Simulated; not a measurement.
in.yaml

```yaml
crystal:
  periodic: [false, false, false]
  atoms:
    - {symbol: Al, position_ang: [0.000000, 0.182013, 1.306388]}
    - {symbol: S, position_ang: [0.000000, 0.338637, -1.010374]}
    - {symbol: B, position_ang: [0.000000, -1.234666, -0.224295]}
    - {symbol: H, position_ang: [0.000000, -2.402343, -0.422520]}
basis:
  gaussian: {orbitals: cc-pVDZ}
magnetization: {spin_polarized: false, initial_magnetization: 5}
hamiltonian: {xc: hf}
output: {orbitals: {seedname: orbitals}}
```

```sh
$ dft run in.yaml --threads 1 --pin off --events-out ev --progress --plain --max-ram 2393MiB
```

Output:

```
549 factors; integrals over basis functions are off by at most 1.1e-3 eV
mean field evaluation 1: about -18079.5552 eV, gradient 1.6e1 eV
mean field evaluation 2: about -18079.6432 eV, gradient 1.6e1 eV
mean field evaluation 4: about -18081.8453 eV, gradient 2.1e0 eV
mean field evaluation 8: about -18081.9902 eV, gradient 4.3e-1 eV
mean field evaluation 16: about -18079.8597 eV, gradient 8.9e0 eV
mean field evaluation 32: about -18079.4199 eV, gradient 1.0e1 eV
mean field evaluation 64: about -18080.9575 eV, gradient 1.9e-2 eV
mean field -18081.99457387 eV, -664.5010441734 hartree, gradient 5.1e-5 eV, S^2 8.750000; 0 other end points of the search recorded, 0 dependent functions left out
reference -18081.99457387 eV, -664.5010441734 hartree; 20, 15 occupied and 35, 40 virtual orbitals, 549 factors
Total energy: -18081.99457387 eV, -664.5010441734 hartree
```

Ran on 1 thread of Intel Xeon, shared host: 1 s wall, 0.19 GiB peak host memory.
